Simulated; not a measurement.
Born–Oppenheimer molecular dynamics of CH$_{10}$Si$_{2}$ (13 atoms, charge 0, multiplicity 1). It starts at the highest image of a converged band. Of that band: Neighbouring images differ by up to 2.8 eV, so the band resolves the path poorly. A vibrational analysis at the climbing image gives one clearly imaginary mode, 1482i cm⁻¹: a first-order saddle point.

These are results of RKS PBE0-D4/6-31G*, not measurements.

* ensemble: NVE (velocity Verlet)
* time step: 0.5 fs
* steps asked: 129
* starting velocities drawn for: 300 K
* seed: 11184

First frame:

```xyz
13
Properties=species:S:1:pos:R:3
Si -0.217 -0.046 0.150
C 0.301 0.114 2.260
H -0.296 0.234 3.176
H 0.825 -0.845 2.307
H 0.997 0.952 2.178
H 1.287 -0.169 -0.009
H -0.514 1.135 -0.712
H -0.713 -1.391 -0.238
Si -2.776 0.427 0.879
H -3.332 0.098 -0.474
H -3.583 -0.369 1.865
H -3.122 1.866 1.127
H -0.883 0.215 1.646
```

Task: How far do the bonds stretch over the last three quarters of this one trajectory? (Pairs bonded in most of those frames.)

Result: 
```json
{"bond": "Si1–H6", "mean (Å)": "1.495", "spread (Å)": "0.025", "shortest": "1.45", "longest": "1.55"}
{"bond": "Si1–H7", "mean (Å)": "1.496", "spread (Å)": "0.013", "shortest": "1.47", "longest": "1.52"}
{"bond": "Si1–H8", "mean (Å)": "1.498", "spread (Å)": "0.050", "shortest": "1.42", "longest": "1.58"}
{"bond": "Si1–Si9", "mean (Å)": "2.398", "spread (Å)": "0.183", "shortest": "2.17", "longest": "2.69"}
{"bond": "C2–H3", "mean (Å)": "1.096", "spread (Å)": "0.026", "shortest": "1.04", "longest": "1.15"}
{"bond": "C2–H4", "mean (Å)": "1.096", "spread (Å)": "0.040", "shortest": "1.03", "longest": "1.16"}
{"bond": "C2–H5", "mean (Å)": "1.094", "spread (Å)": "0.038", "shortest": "1.04", "longest": "1.16"}
{"bond": "C2–H13", "mean (Å)": "1.107", "spread (Å)": "0.077", "shortest": "0.98", "longest": "1.22"}
{"bond": "Si9–H10", "mean (Å)": "1.500", "spread (Å)": "0.032", "shortest": "1.45", "longest": "1.55"}
{"bond": "Si9–H11", "mean (Å)": "1.496", "spread (Å)": "0.021", "shortest": "1.47", "longest": "1.53"}
{"bond": "Si9–H12", "mean (Å)": "1.493", "spread (Å)": "0.017", "shortest": "1.47", "longest": "1.52"}
```

Mean temperature of the second half: 2407 K. The conserved energy stayed within 0.24 meV per atom of its start (net change -0.015 meV per atom), so the integration is sound. The kinetic energy rose, since the run started high on the potential surface and went downhill. It ends in pieces (CH4 + H6Si2), so much of that is their flight and rotation, not heat. A run of 0.065 ps of so small a system gives no equilibrium averages. The orbitals stay closed-shell, which can raise the energy where a bond breaks towards radicals; this wasn't checked here.

Time of the run: 6.4 min on 1 thread of Arm Neoverse V2, with other jobs on the host, peak memory 0.14 GiB.
